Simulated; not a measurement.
Input file:

```yaml
crystal:
  periodic: [false, false, false]
  atoms:
    - {symbol: Ti, position_ang: [0.000000, 0.000000, 0.000000]}
    - {symbol: O, position_ang: [0.000000, 0.000000, 2.254000]}
basis:
  gaussian: {orbitals: def2-TZVPP}
magnetization: {spin_polarized: true, initial_magnetization: 2}
correlation: {method: ccsdt_q, electrons: outside_noble_gas}
```

```sh
$ dft run in.yaml --threads 2 --pin off --events-out ev --progress --plain --max-ram 24576MiB --backend cuda --devices 0, --max-vram 18GiB
```

Log:

```
1148 factors; integrals over basis functions are off by at most 1.8e-7 eV
mean field evaluation 1: about -25105.9509 eV, gradient 4.8e1 eV
mean field evaluation 2: about -25105.9581 eV, gradient 4.8e1 eV
mean field evaluation 4: about -25118.4616 eV, gradient 1.3e1 eV
mean field evaluation 8: about -25119.5081 eV, gradient 8.9e-1 eV
mean field evaluation 16: about -25121.9914 eV, gradient 2.0e-1 eV
mean field evaluation 32: about -25122.2462 eV, gradient 2.4e0 eV
mean field evaluation 64: about -25122.8084 eV, gradient 9.3e-9 eV
mean field evaluation 96: about -25112.2981 eV, gradient 2.7e1 eV
mean field evaluation 128: about -25123.4108 eV, gradient 9.7e-1 eV
mean field evaluation 160: about -25123.5195 eV, gradient 4.3e-1 eV
...
mean field -25123.76650852 eV, -923.2813896876 hartree, gradient 2.3e-9 eV, S^2 3.002052; 81 other end points of the search recorded, 0 dependent functions left out
determinant -25123.76650852 eV, -923.2813896876 hartree, with singles and doubles -25130.38550057 eV, -923.5246331588 hartree
determinant -25123.58902285 eV, -923.2748672095 hartree, with singles and doubles -25130.33026453 eV, -923.5226032720 hartree
determinant -25123.57530862 eV, -923.2743632210 hartree, with singles and doubles -25130.10932086 eV, -923.5144837416 hartree
determinant -25123.39819726 eV, -923.2678544985 hartree, with singles and doubles -25129.91982067 eV, -923.5075197384 hartree
determinant -25123.39771057 eV, -923.2678366127 hartree, with singles and doubles -25129.91821530 eV, -923.5074607418 hartree
determinant -25123.39769197 eV, -923.2678359294 hartree, with singles and doubles -25129.91832532 eV, -923.5074647850 hartree
determinant -25123.38299544 eV, -923.2672958417 hartree, with singles and doubles -25130.03060035 eV, -923.5115908162 hartree
determinant -25123.24188321 eV, -923.2621100630 hartree, with singles and doubles -25129.90198137 eV, -923.5068641560 hartree
determinant -25123.22181618 eV, -923.2613726133 hartree, with singles and doubles -25129.89586112 eV, -923.5066392411 hartree
determinant -25123.16489519 eV, -923.2592808053 hartree, with singles and doubles -25129.82770612 eV, -923.5041345908 hartree
determinant -25123.14217725 eV, -923.2584459366 hartree, with singles and doubles -25129.88932091 eV, -923.5063988927 hartree
determinant -25123.14085430 eV, -923.2583973190 hartree, with singles and doubles -25129.95078546 eV, -923.5086576733 hartree
determinant -25123.04788751 eV, -923.2549808524 hartree, with singles and doubles -25129.77663168 eV, -923.5022576399 hartree
determinant -25123.04716416 eV, -923.2549542699 hartree, with singles and doubles -25129.77513103 eV, -923.5022024921 hartree
determinant -25123.03718388 eV, -923.2545875013 hartree, with singles and doubles -25129.82267905 eV, -923.5039498494 hartree
determinant -25122.90888459 eV, -923.2498725893 hartree, with singles and doubles -25129.73676929 eV, -923.5007927239 hartree
determinant -25122.80840997 eV, -923.2461802153 hartree, with singles and doubles -25129.76439616 eV, -923.5018079927 hartree
determinant -25122.80320919 eV, -923.2459890901 hartree, with singles and doubles -25129.80969792 eV, -923.5034728017 hartree
determinant -25122.73693470 eV, -923.2435535473 hartree, with singles and doubles -25129.60692646 eV, -923.4960210881 hartree
determinant -25122.59372959 eV, -923.2382908568 hartree, with singles and doubles -25129.34735654 eV, -923.4864820696 hartree
...
determinant -25122.07892143 eV, -923.2193720057 hartree, with singles and doubles -25129.15536637 eV, -923.4794265608 hartree
determinant -25121.98853415 eV, -923.2160503345 hartree, with singles and doubles -25129.08062314 eV, -923.4766797976 hartree
determinant -25121.87413688 eV, -923.2118463124 hartree, with singles and doubles -25128.85154217 eV, -923.4682612275 hartree
determinant -25121.82959235 eV, -923.2102093310 hartree, with singles and doubles -25128.85789683 eV, -923.4684947569 hartree
determinant -25121.78914384 eV, -923.2087228758 hartree, with singles and doubles -25128.65290390 eV, -923.4609614058 hartree
determinant -25121.77517259 eV, -923.2082094418 hartree, with singles and doubles -25128.93387234 eV, -923.4712868055 hartree
determinant -25121.75625236 eV, -923.2075141363 hartree, with singles and doubles -25129.88541149 eV, -923.5062552241 hartree
determinant -25121.61417387 eV, -923.2022928479 hartree, with singles and doubles -25128.46395595 eV, -923.4540176966 hartree
determinant -25121.59414855 eV, -923.2015569310 hartree, with singles and doubles -25128.81886698 eV, -923.4670604362 hartree
determinant -25121.50436330 eV, -923.1982573839 hartree, with singles and doubles -25129.44407403 eV, -923.4900363715 hartree
determinant -25121.15209263 eV, -923.1853116755 hartree, with singles and doubles -25128.13053326 eV, -923.4417646387 hartree
determinant -25121.09581099 eV, -923.1832433636 hartree, with singles and doubles -25129.15694134 eV, -923.4794844400 hartree
determinant -25121.06143694 eV, -923.1819801404 hartree, with singles and doubles -25128.37287269 eV, -923.4506704484 hartree
determinant -25121.03580407 eV, -923.1810381501 hartree, with singles and doubles -25128.10793613 eV, -923.4409342093 hartree
determinant -25121.02234537 eV, -923.1805435519 hartree, with singles and doubles -25128.54874902 eV, -923.4571337845 hartree
determinant -25120.74767048 eV, -923.1704494358 hartree, with singles and doubles -25127.98398941 eV, -923.4363792514 hartree
determinant -25120.51131294 eV, -923.1617634565 hartree, with singles and doubles -25127.70451018 eV, -923.4261085792 hartree
determinant -25120.45207631 eV, -923.1595865503 hartree, with singles and doubles -25128.29599350 eV, -923.4478451902 hartree
determinant -25120.41516588 eV, -923.1582301170 hartree, with singles and doubles -25126.06498890 eV, -923.3658572835 hartree
determinant -25120.33284100 eV, -923.1552047335 hartree, with singles and doubles -25127.79177520 eV, -923.4293155096 hartree
determinant -25120.32136387 eV, -923.1547829569 hartree, with singles and doubles -25125.80728384 eV, -923.3563867971 hartree
determinant -25123.76650852 eV, -923.2813896876 hartree, with singles and doubles -25130.45182500 eV, -923.5270705367 hartree
determinant -25123.58902285 eV, -923.2748672095 hartree, with singles and doubles -25130.42224544 eV, -923.5259835080 hartree
determinant -25123.57530862 eV, -923.2743632210 hartree, with singles and doubles -25130.12936193 eV, -923.5152202376 hartree
determinant -25123.39819726 eV, -923.2678544985 hartree, with singles and doubles -25129.91833042 eV, -923.5074649726 hartree
determinant -25123.39771057 eV, -923.2678366127 hartree, with singles and doubles -25129.91703021 eV, -923.5074171908 hartree
determinant -25123.39769197 eV, -923.2678359294 hartree, with singles and doubles -25129.91697312 eV, -923.5074150925 hartree
determinant -25123.38299544 eV, -923.2672958417 hartree, with singles and doubles -25130.09387707 eV, -923.5139161930 hartree
determinant -25123.24188321 eV, -923.2621100630 hartree, with singles and doubles -25129.97299737 eV, -923.5094739458 hartree
determinant -25123.22181618 eV, -923.2613726133 hartree, with singles and doubles -25129.96602383 eV, -923.5092176730 hartree
determinant -25123.14217725 eV, -923.2584459366 hartree, with singles and doubles -25130.02275319 eV, -923.5113024384 hartree
determinant -25123.14085430 eV, -923.2583973190 hartree, with singles and doubles -25130.12675273 eV, -923.5151243510 hartree
determinant -25121.75625236 eV, -923.2075141363 hartree, with singles and doubles -25130.12607174 eV, -923.5150993252 hartree
10 core orbitals not correlated: weight in the atoms' cores, before any rotation towards them, 0.999 or more for the frozen orbitals, at most 0.001 for the correlated occupied ones
reference -25123.76650852 eV, -923.2813896876 hartree; 6, 4 occupied and 79, 81 virtual orbitals, 1148 factors
second order -6.15530387 eV of doubles, -0.00000000 eV of singles
...
cycle   7  -7.26045371 eV  change   -4.0e-6 eV  update   1.3e-6
cycle   8  -7.26045554 eV  change   -1.8e-6 eV  update   1.0e-6
cycle   9  -7.26045752 eV  change   -2.0e-6 eV  update   8.6e-7
cycle  10  -7.26045923 eV  change   -1.7e-6 eV  update   6.8e-7
cycle  11  -7.26046000 eV  change   -7.7e-7 eV  update   6.5e-7
cycle  12  -7.26046175 eV  change   -1.8e-6 eV  update   5.8e-7
cycle  13  -7.26046230 eV  change   -5.5e-7 eV  update   4.4e-7
cycle  14  -7.26046282 eV  change   -5.2e-7 eV  update   3.6e-7
cycle  15  -7.26046323 eV  change   -4.1e-7 eV  update   3.1e-7
cycle  16  -7.26046353 eV  change   -3.0e-7 eV  update   2.6e-7
perturbative correction -0.19798727 eV, -0.0072758978 hartree
Total energy: -25131.22495931 eV, -923.5554826987 hartree
```

The determinant's ⟨S²⟩ is 3.00 against 2.00 for a pure state. The T1 diagnostic is 0.117.

Ran on 2 threads of AMD EPYC 7R13 with a shared H100 80 GB, shared host: 90 s wall, 1.1 GiB peak host memory.
